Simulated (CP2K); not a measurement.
**SiS (SMILES [Si-]#[S+]): GFN1-xTB**

What is the energy change on altering one bond length of SiS at GFN1-xTB? 

Program for the calculation: CP2K 2026.2.

13 further runs of the same task are left out: 10 that didn't finish, 3 set aside as unsound or not needed.

## 1. The system as given

The species is SiS (2 atoms), meant as a singlet with charge 0. SMILES: `[Si-]#[S+]`. Geometry: the measured bond length.

Bond lengths: Si1–S2 1.929 Å.

## 2. The energy at GFN1-xTB

Input file molecule.xyz:

```xyz
2

Si     0.000000     0.000000     0.000000
S      0.000000     0.000000     1.929321
```

Input file calc.inp:

```
&GLOBAL
  PROJECT_NAME calc
  RUN_TYPE ENERGY
  PRINT_LEVEL MEDIUM
&END

&FORCE_EVAL
  METHOD QS
  &DFT
    CHARGE 0
    MULTIPLICITY 1
    ! Quickstep
    &QS
      METHOD XTB
      EPS_DEFAULT 1.0E-10
      &XTB
        GFN_TYPE 1
        CHECK_ATOMIC_CHARGES F
      &END
    &END
    ! no periodic images
    &POISSON
      PERIODIC NONE
      POISSON_SOLVER ANALYTIC
    &END
    &SCF
      SCF_GUESS ATOMIC
      EPS_SCF 1.0E-06
      MAX_SCF 150
      ADDED_MOS 2
      &DIAGONALIZATION
        ALGORITHM STANDARD
      &END
      &MIXING
        METHOD BROYDEN_MIXING
        ALPHA 0.4
        NBUFFER 8
      &END
      &SMEAR ON
        METHOD FERMI_DIRAC
        ELECTRONIC_TEMPERATURE [K] 300
      &END
    &END
    ! extra output
    &PRINT
      &MOMENTS
        PERIODIC F
        REFERENCE COM
        MAX_MOMENT 1
      &END
      &MO ON
        ENERGIES T
        OCCUPATION_NUMBERS T
        NDIGITS 6
        &EACH
          QS_SCF 0
        &END
        ADD_LAST NUMERIC
      &END
      &HIRSHFELD OFF
      &END
    &END
  &END
  ! structure
  &SUBSYS
    ! box in angstrom
    &CELL
      ABC [angstrom] 12 12 13.9
      PERIODIC NONE
    &END
    &TOPOLOGY
      COORD_FILE_NAME molecule.xyz
      COORD_FILE_FORMAT XYZ
      &CENTER_COORDINATES
      &END
    &END
  &END
&END
```

Started as:

```console
OMP_NUM_THREADS=1 cp2k.psmp calc.inp > calc.out
```

Log:

```text
CP2K| version string:                                       CP2K version 2026.2
[...]
 GLOBAL| Method name                                                        CP2K
[...]
 GLOBAL| Run type                                                         ENERGY
[...]
                             - Atoms:                                          2
[...]
                             - Spherical basis functions:                     18
[...]
 Number of electrons:                                                         10
[...]
     1 NoMix/Diag. 0.40E+00    0.0     1.13275632        -5.4541980599 -5.45E+00
[...]
 *** WARNING in qs_mo_occupation.F:754 :: Fermi-Dirac smearing includes ***
 *** the last MO => Add more MOs for proper smearing.                   ***
[...]
    17 Broy./Diag. 0.40E+00    0.0     0.00000002        -5.5249249976 -2.16E-07
  *** SCF run converged in    17 steps ***
[...]
  Fermi energy:                                                -0.27544406456930
[...]
 TB_DIPOLE| Moment [Debye]          0.00000000       0.00000000      -2.57320151
 TB_DIPOLE| Derivative [a.u.]       0.00000000       0.00000000       0.00000000
[...]
 ENERGY| Total FORCE_EVAL ( QS ) energy [hartree]             -5.524924997586158
[...]
```

It took 0.34 s on 1 thread of Arm Neoverse V1, shared host.

## 3. The distorted shape at the same level

Input file molecule.xyz:

```xyz
2

Si     0.000000     0.000000    -1.543479
S      0.000000     0.000000     1.929321
```

Input file job.inp:

```
&global
  project_name job
  run_type ENERGY
  print_level MEDIUM
&end global

&force_eval
  method QS
  &dft
    &qs
      method XTB
      eps_default 1.0E-10
      &xtb
        gfn_type 1
        check_atomic_charges F
      &end xtb
    &end qs
    &poisson
      periodic NONE
      poisson_solver ANALYTIC
    &end poisson
    &scf
      scf_guess ATOMIC
      eps_scf 1.0E-06
      max_scf 40
      &ot
        minimizer CG
        preconditioner FULL_SINGLE_INVERSE
      &end ot
      &outer_scf
        eps_scf 1.0E-06
        max_scf 10
      &end outer_scf
    &end scf
    &print
      &moments
        periodic F
        reference COM
        max_moment 1
      &end moments
      &mo_cubes
        nlumo 3
        nhomo -1
        write_cube F
      &end mo_cubes
      &hirshfeld OFF
      &end hirshfeld
    &end print
  &end dft
  &subsys
    &cell
      abc 12 12 15.5
      periodic NONE
    &end cell
    &topology
      coord_file_name molecule.xyz
      coord_file_format XYZ
      &center_coordinates
      &end center_coordinates
    &end topology
  &end subsys
&end force_eval
```

Started as:

```console
OMP_NUM_THREADS=1 cp2k.psmp -i job.inp > job.out 2>&1
```

Log:

```text
CP2K| version string:                                       CP2K version 2026.2
[...]
 GLOBAL| Method name                                                        CP2K
[...]
 GLOBAL| Run type                                                         ENERGY
[...]
                             - Atoms:                                          2
[...]
                             - Spherical basis functions:                     18
[...]
 Number of electrons:                                                         10
[...]
     1 OT CG       0.80E-01    0.0     0.20932806        -4.6710733407 -4.67E+00
[...]
    34 OT CG       0.99E-01    0.0     0.00000070        -5.2288491305 -1.51E-11
  *** SCF run converged in    34 steps ***
[...]
 TB_DIPOLE| Moment [Debye]          0.00000000       0.00000000      -6.83808369
 TB_DIPOLE| Derivative [a.u.]       0.00000000       0.00000000       0.00000000
[...]
 ENERGY| Total FORCE_EVAL ( QS ) energy [hartree]             -5.228849130462265
[...]
```

Wall time 1 s (1 thread of Arm Neoverse V1, shared host).

## 4. What came out

At GFN1-xTB:

```
                                                          quantity         value
                                         first shape: total energy   -5.52492 Eh
            first shape: dipole moment (from atomic charges alone)        2.57 D
                                          first shape: HOMO energy      -9.89 eV
                                          first shape: LUMO energy      -6.56 eV
                                        first shape: HOMO–LUMO gap       3.32 eV
                                    first shape: dispersion energy  -1.30 kJ/mol
                                     distorted shape: total energy   -5.22885 Eh
        distorted shape: dipole moment (from atomic charges alone)        6.84 D
                                      distorted shape: HOMO energy      -8.29 eV
                                distorted shape: dispersion energy  -1.34 kJ/mol
energy change with the Si1–S2 bond stretched from 1.929 to 3.473 Å      8.057 eV
```

One bond (distorted shape) is far stretched, which a spin-restricted single reference describes badly. With the Si1–S2 bond stretched from 1.929 to 3.473 Å the energy rises by 8.06 eV (777 kJ/mol). The first shape isn't relaxed at this level, so the change isn't measured from a minimum. A restricted reference can't describe the breaking bond well at this length. The dipole (first shape) comes from point charges on the atoms alone, without atomic dipoles, so it is partial. The dipole (distorted shape) comes from point charges on the atoms alone, without atomic dipoles, so it is partial.
